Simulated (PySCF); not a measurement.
Species: 2-methylaziridine, C3H7N.
SMILES with atom numbers: `[CH3:1][C@@H:2]1[CH2:3][NH:4]1` (hydrogens: H5, H6, H7 on C1; H8 on C2; H9, H10 on C3; H11 on N4)

The same species was optimised twice, with GFN2-xTB and with PBE0-D3(BJ)/def2-SVP (PySCF), and the same property calculations (PySCF, gas phase) were run on both structures.

```csv
coordinate,GFN2-xTB,PBE0-D3(BJ)/def2-SVP,change
C3–H9 (Å),1.082,1.095,+0.013
C1–H5 (Å),1.089,1.102,+0.013
C1–H6 (Å),1.088,1.101,+0.013
C1–H7 (Å),1.089,1.102,+0.013
C3–H10 (Å),1.084,1.097,+0.013
C2–H8 (Å),1.085,1.098,+0.013
C2–N4 (Å),1.445,1.454,+0.009
C3–N4 (Å),1.448,1.457,+0.009
C1–C2 (Å),1.508,1.503,-0.005
N4–H11 (Å),1.016,1.020,+0.004
C2–C3 (Å),1.479,1.479,0.000
C3–N4–H11 (°),113.8,110.2,-3.6
C2–N4–H11 (°),113.5,110.1,-3.4
C2–C3–H10 (°),118.6,117.2,-1.4
C2–C1–H6 (°),110.2,111.3,+1.1
C2–C3–H9 (°),119.6,120.7,+1.1
N4–C3–H9 (°),114.7,115.6,+0.9
H6–C1–H7 (°),108.4,107.6,-0.8
H5–C1–H6 (°),108.5,107.7,-0.8
```

Rotational constants: A = 17156, B = 6577, C = 5856 MHz (GFN2-xTB) against A = 17003, B = 6570, C = 5851 MHz (PBE0-D3(BJ)/def2-SVP). Point groups within 0.08 Å: C1 and C1. Atoms that the bonding makes alike are paired by their places after alignment.

On the GFN2-xTB structure: lowest singlet, TDDFT (eV) 6.74 [CAM-B3LYP/def2-SVPD]; lowest triplet, Tamm–Dancoff (eV) 6.50 [CAM-B3LYP/def2-SVPD]; isotropic polarisability (au) 43.4 [CAM-B3LYP/def2-SVPD]; HOMO (eV) -8.34 [CAM-B3LYP/def2-SVPD]; LUMO (eV) 1.48 [CAM-B3LYP/def2-SVPD]; dipole (D) 1.76 [CAM-B3LYP/def2-SVPD]; HOMO (eV) -6.81 [PBE0/pcSseg-1]; LUMO (eV) 1.58 [PBE0/pcSseg-1]; dipole (D) 1.79 [PBE0/pcSseg-1]; GIAO shielding of C1 (ppm) 164.1 [PBE0/pcSseg-1]; GIAO shielding of C2 (ppm) 160.6 [PBE0/pcSseg-1]; GIAO shielding of C3 (ppm) 161.3 [PBE0/pcSseg-1]; GIAO shielding of N4 (ppm) 233.6 [PBE0/pcSseg-1].

**Question.** What do these properties become on the PBE0-D3(BJ)/def2-SVP structure?

**Answer.** 
| property | level | on GFN2-xTB | on PBE0-D3(BJ)/def2-SVP | change |
| --- | --- | --- | --- | --- |
| lowest singlet, TDDFT (eV) | CAM-B3LYP/def2-SVPD | 6.74 | 6.84 | +0.10 |
| lowest triplet, Tamm–Dancoff (eV) | CAM-B3LYP/def2-SVPD | 6.50 | 6.60 | +0.10 |
| isotropic polarisability (au) | CAM-B3LYP/def2-SVPD | 43.4 | 44.0 | +0.6 |
| HOMO (eV) | CAM-B3LYP/def2-SVPD | -8.34 | -8.47 | -0.13 |
| LUMO (eV) | CAM-B3LYP/def2-SVPD | 1.48 | 1.45 | -0.03 |
| dipole (D) | CAM-B3LYP/def2-SVPD | 1.76 | 1.85 | +0.09 |
| energy, GFN2-xTB geometry as zero (kcal/mol) | CAM-B3LYP/def2-SVPD | 0.0 | -0.3 | -0.3 |
| HOMO (eV) | PBE0/pcSseg-1 | -6.81 | -6.94 | -0.13 |
| LUMO (eV) | PBE0/pcSseg-1 | 1.58 | 1.51 | -0.07 |
| dipole (D) | PBE0/pcSseg-1 | 1.79 | 1.87 | +0.08 |
| energy, GFN2-xTB geometry as zero (kcal/mol) | PBE0/pcSseg-1 | 0.0 | -0.4 | -0.4 |
| GIAO shielding of C1 (ppm) | PBE0/pcSseg-1 | 164.1 | 161.5 | -2.6 |
| GIAO shielding of C2 (ppm) | PBE0/pcSseg-1 | 160.6 | 159.4 | -1.2 |
| GIAO shielding of C3 (ppm) | PBE0/pcSseg-1 | 161.3 | 157.9 | -3.4 |
| GIAO shielding of N4 (ppm) | PBE0/pcSseg-1 | 233.6 | 232.9 | -0.7 |

The heavy atoms differ by 0.005 Å rms after alignment. Among all bonds C1–H5, C1–H6, C1–H7, C2–H8, C3–H9 and C3–H10 change most and about equally (+0.013 Å). Changes are differences of the printed values. Neither structure is proved a minimum here.

Wall time of the runs with 11 atoms in the input: PBE0/pcSseg-1 NMR shielding (2 runs), 5.8 to 6.4 s each; TDDFT CAM-B3LYP/def2-SVPD (2 runs), 10 to 22 s each; PBE0-D3(BJ)/def2-SVP geometry optimisation, 21 s. They ran on one thread (processor not recorded). This isn't a like-for-like benchmark.
